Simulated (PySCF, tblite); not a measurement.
# C2H6Se2: metal-cation adducts, part 3 of 4

tblite 0.8.0 and PySCF 2.14.0. Atoms count from 0. The steps go on from the part before.

## 22. Metal-cation adducts: M06-2X/def2-TZVP

This step combines the energies above: geometries from PBE0-D3(BJ)/def2-SVP, zero-point and thermal terms from GFN2-xTB.

Job settings and geometry (Å):

```
{"job": {"kind": "mc", "partners": ["Al+", "Au+", "Li+"], "geom": {"xc": "PBE0", "basis": "def2-SVP", "d3": "d3bj", "grid": 1}, "level": {"xc": "M06-2X", "basis": "def2-TZVP", "grid": 3}}, "charge": 0, "multiplicity": 1}
C     -2.002515     0.105875     0.237214
Se    -0.737073     0.906649    -1.012497
Se     0.921914    -0.706202    -1.020924
C      1.987061    -0.124426     0.506032
H     -1.564811     0.036253     1.241109
H     -2.876620     0.773455     0.265670
H     -2.307695    -0.885935    -0.118620
H      2.878198    -0.769331     0.527191
H      1.426056    -0.246636     1.441318
H      2.292334     0.920948     0.374527
```

Output (the driver's rows laid out field by field):

```text
metal-cation adducts, M06-2X/def2-TZVP // PBE0-D3(BJ)/def2-SVP

row 1
  formula                 C2H6AlSe2
  charge                  1
  multiplicity            1
  smiles                  C[Se][Se]C.[Al+]
  kept                    yes
  pieces                  2
  point_group             C2
  partner                 Al+
  start_atom              1
  nearest                 2 Se 2.843
  parent_bonds_kept       yes
  faults                  thermal_terms_from_another_structure
  electronic              151.15
  enthalpy                151.89
  free_energy             119.53
  partner_charge          0.45

row 2
  formula                 C2H6AuSe2
  charge                  1
  multiplicity            1
  smiles                  C[Se][Se]C.[Au+]
  kept                    yes
  pieces                  1
  point_group             C1
  partner                 Au+
  start_atom              1
  bound_to                1 Se 2.402
  nearest                 1 Se 2.402
  parent_bonds_kept       yes
  electronic              287.15
  enthalpy                286.75
  free_energy             254.62

row 3
  formula                 C2H6LiSe2
  charge                  1
  multiplicity            1
  smiles                  C[Se][Se]C.[Li+]
  kept                    yes
  pieces                  1
  point_group             C1
  partner                 Li+
  start_atom              1
  bound_to                1 Se 2.549; 2 Se 2.545
  nearest                 2 Se 2.545
  parent_bonds_kept       yes
  faults                  thermal_terms_from_another_structure
  electronic              147.96
  enthalpy                147.54
  free_energy             120.75
  partner_charge          0.849
```

It took 93 s on 1 thread of Arm Neoverse V1, shared host.

Some single points behind these values are not shown above.

Energy given off on binding (kJ/mol, gas phase, 298 K for the thermal columns):

| partner | nearest atom | electronic | enthalpy | free energy |
| --- | --- | --- | --- | --- |
| Al+ | Se2, 2.84 Å | 151.2 | 151.9 | 119.5 |
| Au+ | Se1, 2.40 Å | 287.1 | 286.8 | 254.6 |
| Li+ | Se2, 2.54 Å | 148.0 | 147.5 | 120.8 |

The driver flags rows whose values are rough: thermal terms taken from another structure (Al+, Li+).

## 23. Single point (C2H6Se2): PBE0-D3(BJ)/def2-SVPD

Geometry: PBE0-D3(BJ)/def2-SVP.

Settings changed since step 22:

```diff
@@ -1,2 +1,2 @@
-{"job": {"kind": "mc", "partners": ["Al+", "Au+", "Li+"], "geom": {"xc": "PBE0", "basis": "def2-SVP", "d3": "d3bj", "grid": 1}, "level": {"xc": "M06-2X", "basis": "def2-TZVP", "grid": 3}}, "charge": 0, "multiplicity": 1}
+{"job": {"kind": "sp", "xc": "PBE0", "basis": "def2-SVPD", "d3": "d3bj", "grid": 2}, "charge": 0, "multiplicity": 1}
 C     -2.002515     0.105875     0.237214
```

Output:

```text
coarse grid: 39856 points
cycle   1  E = -4881.6334536533  dE = -1.672e+00  |g| = 2.687e-01  |ddm| = 3.711e+00
cycle   2  E = -4881.6358207990  dE = -2.367e-03  |g| = 2.429e-01  |ddm| = 5.308e-01
cycle   3  E = -4881.6473164475  dE = -1.150e-02  |g| = 5.180e-02  |ddm| = 2.713e-01
cycle   4  E = -4881.6481332538  dE = -8.168e-04  |g| = 1.023e-02  |ddm| = 8.093e-02
cycle   5  E = -4881.6481688441  dE = -3.559e-05  |g| = 2.668e-03  |ddm| = 1.913e-02
cycle   6  E = -4881.6481711049  dE = -2.261e-06  |g| = 4.385e-04  |ddm| = 4.476e-03
final grid: 80800 points
cycle   7  E = -4881.6481129650  dE = -1.220e-07  |g| = 4.653e-04  |ddm| = 5.433e-03
cycle   8  E = -4881.6481129610  dE =  3.987e-09  |g| = 4.856e-04  |ddm| = 1.297e-03
cycle   9  E = -4881.6481130123  dE = -5.130e-08  |g| = 1.240e-05  |ddm| = 6.241e-04
cycle  10  E = -4881.6481130124  dE = -1.910e-11  |g| = 9.537e-06  |ddm| = 3.896e-05
converged SCF energy = -4881.6481130124
```

Run time: 6.9 s. Hardware: 1 thread of Arm Neoverse V1, shared host.

## 24. Single point (C2H6AuSe2+): PBE0-D3(BJ)/def2-SVPD

Geometry: PBE0-D3(BJ)/def2-SVP.

Job settings and geometry (Å):

```
{"job": {"kind": "sp", "xc": "PBE0", "basis": "def2-SVPD", "d3": "d3bj", "grid": 2}, "charge": 1, "multiplicity": 1}
C     -2.103267    -0.270614     0.625024
Se    -0.807284     0.999933    -0.080999
Se     0.819728    -0.505381    -0.850654
C      2.360163     0.471364    -0.176413
H     -1.635647    -0.717581     1.512345
H     -2.995975     0.307533     0.900767
H     -2.343686    -1.034630    -0.122862
H      3.216396    -0.144112    -0.492611
H      2.338918     0.536035     0.917685
H      2.439170     1.458152    -0.648439
Au    -1.920226     1.752146    -2.072007
```

Output:

```text
coarse grid: 48792 points
cycle   1  E = -5015.0368908130  dE = -1.096e+01  |g| = 2.277e+00  |ddm| = 1.144e+01
cycle   2  E = -4978.3332307577  dE =  3.670e+01  |g| = 7.033e+00  |ddm| = 1.376e+01
cycle   3  E = -5017.0682294937  dE = -3.873e+01  |g| = 4.619e-01  |ddm| = 1.176e+01
cycle   4  E = -5017.0525907853  dE =  1.564e-02  |g| = 5.614e-01  |ddm| = 1.678e+00
cycle   5  E = -5017.1330378038  dE = -8.045e-02  |g| = 9.889e-02  |ddm| = 6.777e-01
cycle   6  E = -5017.1360485004  dE = -3.011e-03  |g| = 4.175e-02  |ddm| = 1.545e-01
cycle   7  E = -5017.1364800351  dE = -4.315e-04  |g| = 2.338e-02  |ddm| = 1.064e-01
cycle   8  E = -5017.1366025882  dE = -1.226e-04  |g| = 9.041e-03  |ddm| = 4.786e-02
cycle   9  E = -5017.1366249473  dE = -2.236e-05  |g| = 2.111e-03  |ddm| = 1.472e-02
cycle  10  E = -5017.1366263260  dE = -1.379e-06  |g| = 5.048e-04  |ddm| = 4.569e-03
final grid: 96392 points
cycle  11  E = -5017.1365937119  dE = -6.235e-08  |g| = 6.155e-04  |ddm| = 3.451e-03
cycle  12  E = -5017.1365936269  dE =  8.507e-08  |g| = 8.475e-04  |ddm| = 1.757e-03
cycle  13  E = -5017.1365938112  dE = -1.843e-07  |g| = 5.473e-05  |ddm| = 9.912e-04
cycle  14  E = -5017.1365938120  dE = -7.740e-10  |g| = 1.446e-05  |ddm| = 1.013e-04
converged SCF energy = -5017.1365938120
```

Wall time 16 s (1 thread of Arm Neoverse V1, shared host); peak memory 0.75 GiB.

## 25. Single point (Au+): PBE0-D3(BJ)/def2-SVPD

Geometry: atom.

Job settings and geometry (Å):

```
{"job": {"kind": "sp", "xc": "PBE0", "basis": "def2-SVPD", "d3": "d3bj", "grid": 2}, "charge": 1, "multiplicity": 1}
Au     0.000000     0.000000     0.000000
```

Output:

```text
coarse grid: 8936 points
cycle   1  E = -135.0091636985  dE = -1.109e+01  |g| = 1.181e+00  |ddm| = 1.004e+01
cycle   2  E = -134.9845282909  dE =  2.464e-02  |g| = 1.389e+00  |ddm| = 2.443e+00
cycle   3  E = -135.3576024234  dE = -3.731e-01  |g| = 1.228e-02  |ddm| = 1.142e+00
cycle   4  E = -135.3576306118  dE = -2.819e-05  |g| = 5.034e-03  |ddm| = 2.179e-02
cycle   5  E = -135.3576353267  dE = -4.715e-06  |g| = 3.345e-05  |ddm| = 4.887e-03
final grid: 15592 points
cycle   6  E = -135.3576355504  dE = -4.272e-11  |g| = 2.556e-05  |ddm| = 5.741e-05
converged SCF energy = -135.3576355504
```

Run time: 0.16 s. Hardware: 1 thread of Arm Neoverse V1, shared host.

## 26. Single point (C₂H₆LiSe₂+): PBE0-D3(BJ)/def2-SVPD

Geometry: PBE0-D3(BJ)/def2-SVP.

Job settings and geometry (Å):

```
{"job": {"kind": "sp", "xc": "PBE0", "basis": "def2-SVPD", "d3": "d3bj", "grid": 2}, "charge": 1, "multiplicity": 1}
C     -2.357578     0.163944     0.197141
Se    -0.819152     1.310882    -0.137980
Se     0.744578    -0.302934    -0.870794
C      2.212582     0.021182     0.363911
H     -2.143052    -0.457003     1.075279
H     -3.190064     0.849366     0.412897
H     -2.593931    -0.450079    -0.679126
H      3.006646    -0.673781     0.052687
H      1.875379    -0.226318     1.377826
H      2.570232     1.054482     0.297847
Li     0.059020     1.507256    -2.522830
```

Output:

```text
coarse grid: 44944 points
cycle   1  E = -4888.9531673816  dE = -1.371e+00  |g| = 2.746e-01  |ddm| = 3.834e+00
cycle   2  E = -4888.9536339714  dE = -4.666e-04  |g| = 2.637e-01  |ddm| = 5.481e-01
cycle   3  E = -4888.9658762323  dE = -1.224e-02  |g| = 4.476e-02  |ddm| = 3.193e-01
cycle   4  E = -4888.9664468116  dE = -5.706e-04  |g| = 1.193e-02  |ddm| = 6.921e-02
cycle   5  E = -4888.9664835234  dE = -3.671e-05  |g| = 2.120e-03  |ddm| = 1.604e-02
cycle   6  E = -4888.9664845313  dE = -1.008e-06  |g| = 3.880e-04  |ddm| = 4.101e-03
final grid: 91648 points
cycle   7  E = -4888.9663590384  dE = -6.184e-08  |g| = 3.957e-04  |ddm| = 4.125e-03
cycle   8  E = -4888.9663590205  dE =  1.791e-08  |g| = 4.790e-04  |ddm| = 1.387e-03
cycle   9  E = -4888.9663590855  dE = -6.503e-08  |g| = 6.320e-05  |ddm| = 7.624e-04
cycle  10  E = -4888.9663590866  dE = -1.090e-09  |g| = 8.984e-06  |ddm| = 1.052e-04
converged SCF energy = -4888.9663590866
```

Wall time 8.7 s (1 thread of Arm Neoverse V1, shared host); peak memory 0.67 GiB.

## 27. Single point (Li+): PBE0-D3(BJ)/def2-SVPD

Geometry: atom.

Job settings and geometry (Å):

```
{"job": {"kind": "sp", "xc": "PBE0", "basis": "def2-SVPD", "d3": "d3bj", "grid": 2}, "charge": 1, "multiplicity": 1}
Li     0.000000     0.000000     0.000000
```

Output:

```text
coarse grid: 1080 points
cycle   1  E = -7.2608544939  dE =  1.790e-01  |g| = 1.699e-02  |ddm| = 8.168e-01
cycle   2  E = -7.2609212538  dE = -6.676e-05  |g| = 1.678e-04  |ddm| = 2.216e-02
cycle   3  E = -7.2609212605  dE = -6.684e-09  |g| = 1.742e-06  |ddm| = 1.111e-04
final grid: 10848 points
cycle   4  E = -7.2582414372  dE = -1.734e-07  |g| = 8.272e-06  |ddm| = 1.178e-03
cycle   5  E = -7.2582414373  dE = -1.622e-11  |g| = 1.370e-07  |ddm| = 6.237e-06
converged SCF energy = -7.2582414373
```

It took 0.05 s on 1 thread of Arm Neoverse V1, shared host.

## 28. Metal-cation adducts: PBE0-D3(BJ)/def2-SVPD

This step combines the energies above: geometries from PBE0-D3(BJ)/def2-SVP, zero-point and thermal terms from GFN2-xTB.

Job settings and geometry (Å):

```
{"job": {"kind": "mc", "partners": ["Al+", "Au+", "Li+"], "geom": {"xc": "PBE0", "basis": "def2-SVP", "d3": "d3bj", "grid": 1}, "level": {"xc": "PBE0", "basis": "def2-SVPD", "d3": "d3bj"}}, "charge": 0, "multiplicity": 1}
C     -2.002515     0.105875     0.237214
Se    -0.737073     0.906649    -1.012497
Se     0.921914    -0.706202    -1.020924
C      1.987061    -0.124426     0.506032
H     -1.564811     0.036253     1.241109
H     -2.876620     0.773455     0.265670
H     -2.307695    -0.885935    -0.118620
H      2.878198    -0.769331     0.527191
H      1.426056    -0.246636     1.441318
H      2.292334     0.920948     0.374527
```

Output (the driver's rows laid out field by field):

```text
metal-cation adducts, PBE0-D3(BJ)/def2-SVPD // PBE0-D3(BJ)/def2-SVP

row 1
  formula                 C2H6AlSe2
  charge                  1
  multiplicity            1
  smiles                  C[Se][Se]C.[Al+]
  kept                    yes
  pieces                  2
  point_group             C2
  partner                 Al+
  start_atom              1
  nearest                 2 Se 2.843
  parent_bonds_kept       yes
  faults                  thermal_terms_from_another_structure
  electronic              180.55
  enthalpy                181.29
  free_energy             148.93
  partner_charge          0.424

row 2
  formula                 C2H6AuSe2
  charge                  1
  multiplicity            1
  smiles                  C[Se][Se]C.[Au+]
  kept                    yes
  pieces                  1
  point_group             C1
  partner                 Au+
  start_atom              1
  bound_to                1 Se 2.402
  nearest                 1 Se 2.402
  parent_bonds_kept       yes
  electronic              343.53
  enthalpy                343.14
  free_energy             311.01

row 3
  formula                 C2H6LiSe2
  charge                  1
  multiplicity            1
  smiles                  C[Se][Se]C.[Li+]
  kept                    yes
  pieces                  1
  point_group             C1
  partner                 Li+
  start_atom              1
  bound_to                1 Se 2.549; 2 Se 2.545
  nearest                 2 Se 2.545
  parent_bonds_kept       yes
  faults                  thermal_terms_from_another_structure
  electronic              157.54
  enthalpy                157.12
  free_energy             130.33
  partner_charge          0.854
```

Wall time 43 s (1 thread of Arm Neoverse V1, shared host).

Some single points behind these values are not shown above.

Energy given off on binding (kJ/mol, gas phase, 298 K for the thermal columns):

```csv
partner,nearest atom,electronic,enthalpy,free energy
Al+,"Se2, 2.84 Å",180.6,181.3,148.9
Au+,"Se1, 2.40 Å",343.5,343.1,311.0
Li+,"Se2, 2.54 Å",157.5,157.1,130.3
```

The driver flags rows whose values are rough: thermal terms taken from another structure (Al+, Li+).

## 29. Single point (C2H6Se2): PBE0-D3(BJ)/6-31G*

Geometry: PBE0-D3(BJ)/def2-SVP.

Settings changed since step 28:

```diff
@@ -1,2 +1,2 @@
-{"job": {"kind": "mc", "partners": ["Al+", "Au+", "Li+"], "geom": {"xc": "PBE0", "basis": "def2-SVP", "d3": "d3bj", "grid": 1}, "level": {"xc": "PBE0", "basis": "def2-SVPD", "d3": "d3bj"}}, "charge": 0, "multiplicity": 1}
+{"job": {"kind": "sp", "xc": "PBE0", "basis": "6-31G*", "d3": "d3bj", "grid": 2}, "charge": 0, "multiplicity": 1}
 C     -2.002515     0.105875     0.237214
```

Output:

```text
coarse grid: 39856 points
cycle   1  E = -4881.6695299217  dE = -1.627e+00  |g| = 2.712e-01  |ddm| = 3.083e+00
cycle   2  E = -4881.6734245209  dE = -3.895e-03  |g| = 2.347e-01  |ddm| = 4.761e-01
cycle   3  E = -4881.6850628351  dE = -1.164e-02  |g| = 5.225e-02  |ddm| = 2.141e-01
cycle   4  E = -4881.6858958475  dE = -8.330e-04  |g| = 8.229e-03  |ddm| = 7.903e-02
cycle   5  E = -4881.6859181955  dE = -2.235e-05  |g| = 3.064e-03  |ddm| = 1.798e-02
cycle   6  E = -4881.6859205835  dE = -2.388e-06  |g| = 4.246e-04  |ddm| = 3.974e-03
final grid: 80800 points
cycle   7  E = -4881.6857935783  dE = -7.522e-08  |g| = 4.265e-04  |ddm| = 1.584e-03
cycle   8  E = -4881.6857935808  dE = -2.465e-09  |g| = 4.175e-04  |ddm| = 9.094e-04
cycle   9  E = -4881.6857936079  dE = -2.708e-08  |g| = 1.520e-05  |ddm| = 4.225e-04
cycle  10  E = -4881.6857936079  dE = -4.911e-11  |g| = 7.224e-06  |ddm| = 3.221e-05
converged SCF energy = -4881.6857936079
```

Run time: 3.3 s. Hardware: 1 thread of Arm Neoverse V1, shared host.

## 30. Single point (C2H6AuSe2+): PBE0-D3(BJ)/6-31G*

Geometry: PBE0-D3(BJ)/def2-SVP.

Job settings and geometry (Å):

```
{"job": {"kind": "sp", "xc": "PBE0", "basis": "6-31G*", "d3": "d3bj", "grid": 2}, "charge": 1, "multiplicity": 1}
C     -2.103267    -0.270614     0.625024
Se    -0.807284     0.999933    -0.080999
Se     0.819728    -0.505381    -0.850654
C      2.360163     0.471364    -0.176413
H     -1.635647    -0.717581     1.512345
H     -2.995975     0.307533     0.900767
H     -2.343686    -1.034630    -0.122862
H      3.216396    -0.144112    -0.492611
H      2.338918     0.536035     0.917685
H      2.439170     1.458152    -0.648439
Au    -1.920226     1.752146    -2.072007
```

Output:

```text
KeyError: 'Element au (Z=79) not found in basis 6-31G* version 1'
```

Hardware: 1 thread of Arm Neoverse V1, shared host.

Why it failed: The basis 6-31G* has no functions for an element of the molecule, so the input was refused before any integral. The remedy is to choose a basis that covers all elements.

## 31. Single point (C₂H₆LiSe₂+): PBE0-D3(BJ)/6-31G*

Geometry: PBE0-D3(BJ)/def2-SVP.

Job settings and geometry (Å):

```
{"job": {"kind": "sp", "xc": "PBE0", "basis": "6-31G*", "d3": "d3bj", "grid": 2}, "charge": 1, "multiplicity": 1}
C     -2.357578     0.163944     0.197141
Se    -0.819152     1.310882    -0.137980
Se     0.744578    -0.302934    -0.870794
C      2.212582     0.021182     0.363911
H     -2.143052    -0.457003     1.075279
H     -3.190064     0.849366     0.412897
H     -2.593931    -0.450079    -0.679126
H      3.006646    -0.673781     0.052687
H      1.875379    -0.226318     1.377826
H      2.570232     1.054482     0.297847
Li     0.059020     1.507256    -2.522830
```

Output:

```text
coarse grid: 44944 points
cycle   1  E = -4888.9945026623  dE = -1.324e+00  |g| = 2.669e-01  |ddm| = 3.168e+00
cycle   2  E = -4888.9952324681  dE = -7.298e-04  |g| = 2.489e-01  |ddm| = 4.133e-01
cycle   3  E = -4889.0064546997  dE = -1.122e-02  |g| = 4.509e-02  |ddm| = 2.442e-01
cycle   4  E = -4889.0070523581  dE = -5.977e-04  |g| = 8.812e-03  |ddm| = 6.380e-02
cycle   5  E = -4889.0070720468  dE = -1.969e-05  |g| = 1.806e-03  |ddm| = 1.012e-02
cycle   6  E = -4889.0070727115  dE = -6.647e-07  |g| = 2.535e-04  |ddm| = 2.688e-03
final grid: 91648 points
cycle   7  E = -4889.0069472687  dE = -5.732e-08  |g| = 2.682e-04  |ddm| = 1.180e-03
cycle   8  E = -4889.0069472541  dE =  1.457e-08  |g| = 3.620e-04  |ddm| = 8.898e-04
cycle   9  E = -4889.0069472879  dE = -3.375e-08  |g| = 3.519e-05  |ddm| = 5.177e-04
cycle  10  E = -4889.0069472882  dE = -3.447e-10  |g| = 7.884e-06  |ddm| = 6.090e-05
converged SCF energy = -4889.0069472882
```

Run time: 4.5 s. Hardware: 1 thread of Arm Neoverse V1, shared host.

## 32. Single point (Li+): PBE0-D3(BJ)/6-31G*

Geometry: atom.

Job settings and geometry (Å):

```
{"job": {"kind": "sp", "xc": "PBE0", "basis": "6-31G*", "d3": "d3bj", "grid": 2}, "charge": 1, "multiplicity": 1}
Li     0.000000     0.000000     0.000000
```

Output:

```text
coarse grid: 1080 points
cycle   1  E = -7.2586588912  dE =  1.815e-01  |g| = 1.511e-02  |ddm| = 6.454e-01
cycle   2  E = -7.2587120078  dE = -5.312e-05  |g| = 3.422e-04  |ddm| = 1.787e-02
cycle   3  E = -7.2587120349  dE = -2.707e-08  |g| = 6.014e-07  |ddm| = 4.559e-04
final grid: 10848 points
cycle   4  E = -7.2611351683  dE = -9.913e-08  |g| = 1.533e-05  |ddm| = 4.824e-04
cycle   5  E = -7.2611351683  dE = -5.628e-11  |g| = 3.778e-07  |ddm| = 9.525e-06
converged SCF energy = -7.2611351683
```

It took 0.05 s on 1 thread of Arm Neoverse V1, shared host.

## 33. Metal-cation adducts: PBE0-D3(BJ)/6-31G*

This step combines the energies above: geometries from PBE0-D3(BJ)/def2-SVP, zero-point and thermal terms from GFN2-xTB.

Job settings and geometry (Å):

```
{"job": {"kind": "mc", "partners": ["Al+", "Au+", "Li+"], "geom": {"xc": "PBE0", "basis": "def2-SVP", "d3": "d3bj", "grid": 1}, "level": {"xc": "PBE0", "basis": "6-31G*", "d3": "d3bj"}}, "charge": 0, "multiplicity": 1}
C     -2.002515     0.105875     0.237214
Se    -0.737073     0.906649    -1.012497
Se     0.921914    -0.706202    -1.020924
C      1.987061    -0.124426     0.506032
H     -1.564811     0.036253     1.241109
H     -2.876620     0.773455     0.265670
H     -2.307695    -0.885935    -0.118620
H      2.878198    -0.769331     0.527191
H      1.426056    -0.246636     1.441318
H      2.292334     0.920948     0.374527
```

Output (the driver's rows laid out field by field):

```text
metal-cation adducts, PBE0-D3(BJ)/6-31G* // PBE0-D3(BJ)/def2-SVP

row 1
  formula                 C2H6AlSe2
  charge                  1
  multiplicity            1
  smiles                  C[Se][Se]C.[Al+]
  kept                    yes
  pieces                  2
  point_group             C2
  partner                 Al+
  start_atom              1
  nearest                 2 Se 2.843
  parent_bonds_kept       yes
  faults                  thermal_terms_from_another_structure
  electronic              178.61
  enthalpy                179.34
  free_energy             146.99
  partner_charge          0.424

row 2
  formula                 C2H6AuSe2
  charge                  1
  multiplicity            1
  smiles                  C[Se][Se]C.[Au+]
  kept                    yes
  pieces                  1
  point_group             C1
  partner                 Au+
  start_atom              1
  bound_to                1 Se 2.402
  nearest                 1 Se 2.402
  parent_bonds_kept       yes

row 3
  formula                 C2H6LiSe2
  charge                  1
  multiplicity            1
  smiles                  C[Se][Se]C.[Li+]
  kept                    yes
  pieces                  1
  point_group             C1
  partner                 Li+
  start_atom              1
  bound_to                1 Se 2.549; 2 Se 2.545
  nearest                 2 Se 2.545
  parent_bonds_kept       yes
  faults                  thermal_terms_from_another_structure
  electronic              157.58
  enthalpy                157.15
  free_energy             130.36
  partner_charge          0.849
```

Run time: 13 s. Hardware: 1 thread of Arm Neoverse V1, shared host.

Some single points behind these values are not shown above.

Warnings kept with the result: an SCF of a piece did not converge or was refused.

Energy given off on binding (kJ/mol, gas phase, 298 K for the thermal columns):

```csv
partner,nearest atom,electronic,enthalpy,free energy
Al+,"Se2, 2.84 Å",178.6,179.3,147.0
Au+,"Se1, 2.40 Å",–,–,–
Li+,"Se2, 2.54 Å",157.6,157.2,130.4
```

The driver flags rows whose values are rough: thermal terms taken from another structure (Al+, Li+).

## 34. Single point (C2H6Se2): PBE0-D3(BJ)/pcseg-1

Geometry: PBE0-D3(BJ)/def2-SVP.

Settings changed since step 33:

```diff
@@ -1,2 +1,2 @@
-{"job": {"kind": "mc", "partners": ["Al+", "Au+", "Li+"], "geom": {"xc": "PBE0", "basis": "def2-SVP", "d3": "d3bj", "grid": 1}, "level": {"xc": "PBE0", "basis": "6-31G*", "d3": "d3bj"}}, "charge": 0, "multiplicity": 1}
+{"job": {"kind": "sp", "xc": "PBE0", "basis": "pcseg-1", "d3": "d3bj", "grid": 2}, "charge": 0, "multiplicity": 1}
 C     -2.002515     0.105875     0.237214
```

Output:

```text
coarse grid: 39856 points
cycle   1  E = -4881.6997001729  dE = -1.738e+00  |g| = 1.904e-01  |ddm| = 3.211e+00
cycle   2  E = -4881.7026457275  dE = -2.946e-03  |g| = 1.750e-01  |ddm| = 3.843e-01
cycle   3  E = -4881.7101781455  dE = -7.532e-03  |g| = 3.855e-02  |ddm| = 1.661e-01
cycle   4  E = -4881.7106224423  dE = -4.443e-04  |g| = 1.014e-02  |ddm| = 6.318e-02
cycle   5  E = -4881.7106582635  dE = -3.582e-05  |g| = 1.583e-03  |ddm| = 1.764e-02
cycle   6  E = -4881.7106590853  dE = -8.218e-07  |g| = 3.660e-04  |ddm| = 2.490e-03
final grid: 80800 points
cycle   7  E = -4881.7106255785  dE = -6.294e-08  |g| = 3.360e-04  |ddm| = 1.627e-03
cycle   8  E = -4881.7106255805  dE = -1.994e-09  |g| = 3.297e-04  |ddm| = 9.206e-04
cycle   9  E = -4881.7106256167  dE = -3.628e-08  |g| = 3.087e-05  |ddm| = 4.723e-04
cycle  10  E = -4881.7106256170  dE = -2.701e-10  |g| = 6.263e-06  |ddm| = 3.826e-05
converged SCF energy = -4881.7106256170
```

Run time: 3.8 s. Hardware: 1 thread of Arm Neoverse V1, shared host.

(Continued in part 4 of 4.)
